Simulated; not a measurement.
Input for the program: R-r2SCAN/def2-TZVPPD on CH3F (SMILES CF). Files ending in .json are basis or fitting sets from the Basis Set Exchange.

Input:
```yaml
crystal:
  periodic: [false, false, false]
  atoms:
    - {symbol: C, position_ang: [-0.24367259, -0.09483055, -0.40008142]}
    - {symbol: F, position_ang: [0.25328633, -1.22183524, 0.25290307]}
    - {symbol: H, position_ang: [0.49330603, 0.23447330, -1.13322222]}
    - {symbol: H, position_ang: [-1.17646022, -0.36450977, -0.89614617]}
    - {symbol: H, position_ang: [-0.41956330, 0.68409243, 0.34183621]}
basis:
  gaussian:
    orbitals: def2-TZVPPD.json
hamiltonian:
  xc: {name: r2SCAN}
scf: {lower_state_search: off}
```

**Question.** What total energy does the run end on?

**Answer.** -139.7336 hartree.
